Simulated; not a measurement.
Input:

Input:
```yaml
crystal:
  periodic: [false, false, false]
  atoms:
    - {symbol: Si, position_ang: [0.00013137, 0.09379286, -0.00506959]}
    - {symbol: H, position_ang: [-1.28673356, -0.65435788, 0.04272540]}
    - {symbol: H, position_ang: [1.28489441, -0.65874222, 0.02824883]}
basis:
  gaussian:
    orbitals: def2-TZVPD
hamiltonian:
  xc: {name: r2SCAN0}
total_charge: 1
magnetization: {spin_polarized: true, initial_magnetization: 1}
output: {forces: true}
```

Question: Predict the final energy.

Answer: -290.25041 Eh (r2SCAN0/def2-TZVPD). The basis has 61 functions.
